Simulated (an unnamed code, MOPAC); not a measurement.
Molecule: C$_{4}$H$_{9}$N, charge 0, multiplicity 1. SMILES: NC1CCC1
Geometry from a B3LYP-D3(BJ)/def2-TZVP (unnamed code) optimisation:
```
C
H 1 1.0993
N 1 1.4551 2 113.56
H 3 1.0149 1 110.51 2 58.97
H 3 1.0149 4 106.76 1 120.23
C 1 1.5449 2 109.58 3 132.19
H 6 1.0901 1 117.93 2 -29.91
H 6 1.0907 7 109.38 1 126.45
C 1 1.5449 2 109.58 3 -132.19
H 9 1.0901 1 117.93 2 29.91
H 9 1.0907 10 109.38 1 -126.45
C 9 1.5490 10 118.20 11 -129.09
H 12 1.0889 9 117.43 10 99.85
H 12 1.0904 13 108.60 9 128.33
```
Charge 0, spin multiplicity 1.

PM6 beside other levels, property by property. Terms: open shells spin-unrestricted; non-relativistic; each state is the SCF solution reached for its charge and spin; six Cartesian d functions in 6-31G* and its kin unless marked 5d; valence correlation only; dispersion terms only where a functional's name holds one; spin-orbit terms left out. CBS(X,Y): correlation extrapolated as X^-3; Hartree-Fock from the larger set. The bracket is a focal-point correction in the basis named. First-principles rows: single points at B3LYP-D3(BJ) geometries (unnamed code), with unscaled harmonic terms from B3LYP/6-31G* at its own minima, enthalpies of formation by atomisation with measured atoms. Semi-empirical rows: MOPAC heats of formation at their own minima for 298 K, the proton's as measured; differences of heats of formation at the shared geometry for vertical values.

Measured values: CRC Handbook, as tabulated in the package chemicals; they hold spin-orbit and core effects, anharmonicity and other conformers. For NC1CCC1 (enthalpy of formation at 298 K) the tabulated value and CCSD(T)/CBS(aug-cc-pVTZ,aug-cc-pVQZ) (unnamed code) part by 4.8 kcal/mol: another conformer or state, missing terms or a fault of the table's entry are possible. Coupled cluster (unnamed code) is a level with limits of its own, used here on species with T1 under 0.025 (0.045 for open shells) and stable references: (a) RI-MP2/CBS(cc-pVTZ,cc-pVQZ)+[CCSD(T)-MP2]/cc-pVDZ; (b) RI-MP2/CBS(aug-cc-pVTZ,aug-cc-pVQZ)+[CCSD(T)-MP2]/aug-cc-pVTZ; (c) CCSD(T)/CBS(cc-pVTZ,cc-pVQZ).

```
property                                                                               PM6 (MOPAC)  B3LYP/6-31G* (unnamed code)  PBE0/def2-TZVPD (unnamed code)  wB97M-V/def2-TZVPD (unnamed code)            to compare with
-------------------------------------------------------------------------------------  -----------  ---------------------  ------------------------  ---------------------------  -------------------------
enthalpy of formation at 298 K (kcal/mol)                                                      1.8                   21.8                       5.9                          8.7               9.8 measured
proton affinity at N (heteroatom site), enthalpy at 298 K, to [NH3+]C1CCC1 (kcal/mol)        223.4                  224.9                     221.3                        217.6  220.5 coupled cluster (c)
C-N bond dissociation enthalpy at 298 K, to [CH]1CCC1 + [NH2] (NH2) (kcal/mol)                69.9                   81.2                      82.8                         87.5   89.0 coupled cluster (a)
vertical ionisation energy to the doublet (eV)                                                8.83                   8.85                      9.04                         9.26   9.44 coupled cluster (b)
```

As the rows show:
- enthalpy of formation at 298 K: PM6 lies 8.0 kcal/mol below the measured value.
- proton affinity at N (heteroatom site), enthalpy at 298 K, to [NH3+]C1CCC1: PM6 lies 2.9 kcal/mol above coupled cluster.
- C-N bond dissociation enthalpy at 298 K, to [CH]1CCC1 + [NH2] (NH2): PM6 lies 19.1 kcal/mol below coupled cluster.
- vertical ionisation energy to the doublet: PM6 lies 0.61 eV below coupled cluster.

The properties are those with a value to compare with, at most eight drawn at random. No case is left out for the size of its miss. Left out are saddle points of the reference geometry, anions that the best level run finds unbound, excited spin states, species near biochemistry, cases with under five habitual levels, runs that failed or whose electronic state is in doubt, and table entries that another table contradicts.
